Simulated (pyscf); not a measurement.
Four-centre exchange: `[CH3][Ga]([F])[F]` + `[ClH]` → `[CH3][Ga]([F])[Cl]` + `[FH]`

Gas phase, singlet surface, charge 0. Bonds broken: Ga2–F3, Cl8–H9. Bonds formed: Ga2–Cl8, F3–H9. Optimised with ωB97X-D3(BJ)/def2-SVP in PySCF.

Transition state (Å):

```xyz
9

C     -1.0164    -1.0194     0.2567
Ga    -0.1580     0.6897    -0.0221
F     -0.8728     2.2000     0.8300
F      0.6660     1.2759    -1.4494
H     -0.5817    -1.7801    -0.4072
H     -0.8874    -1.3336     1.3023
H     -2.0922    -0.9317     0.0424
Cl     1.3886     1.2882     1.8240
H      0.2339     2.0891     1.6031
```

One imaginary mode, 351i cm⁻¹; descent along it reached the two sides named, in the forms told below.

| bond | change | reactant side (Å) | saddle | product side |
|---|---|---|---|---|
| Ga2–F3 | breaks | 1.794 | 1.876 | 2.194 |
| Cl8–H9 | breaks | 1.309 | 1.423 | 2.233 |
| Ga2–Cl8 | forms | 2.7 | 2.482 | 2.198 |
| F3–H9 | forms | 1.853 | 1.355 | 0.947 |

Electronic energies relative to the separated reactants (kcal/mol):

| level | barrier | reaction energy | reverse barrier |
|---|---|---|---|
| ωB97X-D3(BJ)/def2-TZVP | -7.9 | -8.1 | 0.3 |
| PBE/def2-TZVP | -8.3 | -5.8 | -2.5 |
| r²SCAN/def2-TZVP | -9.5 | -6.0 | -3.4 |
| B3LYP-D3(BJ)/def2-TZVP | -6.1 | -6.1 | 0.0 |
| PBE0-D3(BJ)/def2-TZVP | -8.3 | -7.8 | -0.5 |
| M06-2X/def2-TZVP | -7.5 | -7.1 | -0.4 |
| ωB97M-D3(BJ)/def2-TZVP | -5.4 | -6.2 | 0.8 |
| HF/def2-TZVP | 6.2 | -6.6 | 12.8 |

With ωB97M-D3(BJ)/def2-TZVP energies and thermal terms (ideal gas, 1 atm, RRHO with modes under 100 cm⁻¹ raised to 100, one conformer, R ln 2 for chiral ones without a mode under 150 cm⁻¹), in kcal/mol:

| T (K) | ΔH‡ | ΔG‡ | ΔH | ΔG |
|---|---|---|---|---|
| 298 | -6.0 | 4.6 | -5.0 | -4.8 |
| 600 | -6.1 | 15.4 | -4.8 | -4.8 |
| 900 | -5.8 | 26.1 | -4.8 | -4.7 |
| 1200 | -5.3 | 36.6 | -4.9 | -4.7 |

On the reactant side the descent ends in an adduct with a Cl–Ga contact, 10.1 kcal/mol under the separated species and 2.2 kcal/mol under the saddle at ωB97X-D3(BJ)/def2-TZVP. On the product side the descent ends in an adduct with a F–Ga contact, 10.9 kcal/mol under the separated species and 11.1 kcal/mol under the saddle at ωB97X-D3(BJ)/def2-TZVP. At ωB97X-D3(BJ)/def2-TZVP, PBE, r²SCAN, B3LYP-D3(BJ), PBE0-D3(BJ), M06-2X, ωB97M-D3(BJ) the saddle lies under the separated reactants, which points to a path from their complex (located at ωB97X-D3(BJ) alone). At PBE, r²SCAN, PBE0-D3(BJ), M06-2X the saddle lies under the separated products, which points to a path from their complex (located at ωB97X-D3(BJ) alone). What is counted as formed (Cl–Ga) is already present as a longer contact in the reactant adduct; forming that adduct is a step of its own. What is counted as broken (F–Ga) persists as a longer contact in the product adduct; parting that adduct is a step of its own. This is the saddle that the search found; another between the same sides may lie lower. Elements up to Kr have no core potential and no relativistic terms here.
